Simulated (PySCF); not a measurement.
Species: C3H6N2.
Atom-mapped SMILES: `[CH3:1][N:2]([CH3:3])[C:4]#[N:5]` (hydrogens: H6, H7, H8 on C1; H9, H10, H11 on C3)

The same species was optimised twice, with GFN2-xTB and with PBE0-D3(BJ)/def2-SVP (PySCF), and the same property calculations (PySCF, gas phase) were run on both structures.

```
   coordinate  GFN2-xTB  PBE0-D3(BJ)/def2-SVP  change
    N2–C4 (Å)     1.313                 1.329  +0.016
    C4≡N5 (Å)     1.149                 1.165  +0.016
    C1–H8 (Å)     1.097                 1.106  +0.009
    C1–H6 (Å)     1.089                 1.098  +0.009
    C3–H9 (Å)     1.089                 1.097  +0.008
   C3–H10 (Å)     1.097                 1.106  +0.009
   C3–H11 (Å)     1.092                 1.101  +0.009
    C1–H7 (Å)     1.092                 1.101  +0.009
    N2–C3 (Å)     1.444                 1.448  +0.004
    C1–N2 (Å)     1.444                 1.448  +0.004
 N2–C4–N5 (°)     176.7                 178.4    +1.7
 C1–N2–C3 (°)     116.8                 117.6    +0.8
 H6–C1–H7 (°)     109.0                 108.3    -0.7
H9–C3–H11 (°)     109.1                 108.3    -0.8
 N2–C1–H8 (°)     111.6                 112.3    +0.7
N2–C3–H10 (°)     111.6                 112.3    +0.7
 C3–N2–C4 (°)     119.2                 118.6    -0.6
 C1–N2–C4 (°)     119.1                 118.6    -0.5
```

Rotational constants: A = 9135, B = 4274, C = 3038 MHz (GFN2-xTB) against A = 8978, B = 4217, C = 2997 MHz (PBE0-D3(BJ)/def2-SVP). Point groups within 0.08 Å: Cs and Cs. Atoms that the bonding makes alike are paired by their places after alignment.

On the GFN2-xTB structure: HOMO (eV) -6.97 [PBE0/pcSseg-1]; LUMO (eV) 0.95 [PBE0/pcSseg-1]; dipole (D) 5.00 [PBE0/pcSseg-1]; GIAO shielding of C1/C3 (mean) (ppm) 145.5 [PBE0/pcSseg-1]; GIAO shielding of N2 (ppm) 237.6 [PBE0/pcSseg-1]; GIAO shielding of C4 (ppm) 64.6 [PBE0/pcSseg-1]; GIAO shielding of N5 (ppm) 24.0 [PBE0/pcSseg-1].

Task: What do these properties become on the PBE0-D3(BJ)/def2-SVP structure?

Result: 
| property | level | on GFN2-xTB | on PBE0-D3(BJ)/def2-SVP | change |
| --- | --- | --- | --- | --- |
| HOMO (eV) | PBE0/pcSseg-1 | -6.97 | -7.00 | -0.03 |
| LUMO (eV) | PBE0/pcSseg-1 | 0.95 | 0.94 | -0.01 |
| dipole (D) | PBE0/pcSseg-1 | 5.00 | 4.98 | -0.02 |
| energy, GFN2-xTB geometry as zero (kcal/mol) | PBE0/pcSseg-1 | 0.0 | -0.4 | -0.4 |
| GIAO shielding of C1/C3 (mean) (ppm) | PBE0/pcSseg-1 | 145.5 | 144.1 | -1.4 |
| GIAO shielding of N2 (ppm) | PBE0/pcSseg-1 | 237.6 | 231.0 | -6.6 |
| GIAO shielding of C4 (ppm) | PBE0/pcSseg-1 | 64.6 | 62.2 | -2.4 |
| GIAO shielding of N5 (ppm) | PBE0/pcSseg-1 | 24.0 | 15.0 | -9.0 |

The heavy atoms differ by 0.016 Å rms after alignment. Among all bonds N2–C4 and C4≡N5 change most and about equally (+0.016 Å). Changes are differences of the printed values. Neither structure is proved a minimum here.

Wall-clock times with 11 atoms in the input: PBE0/pcSseg-1 NMR shielding (2 runs), 5.4 to 9.6 s each; PBE0-D3(BJ)/def2-SVP geometry optimisation, 31 s. They ran on one thread of Arm Neoverse V2 (where recorded). The times give a sense of scale, and aren't a controlled comparison. Some hosts were shared with other jobs.
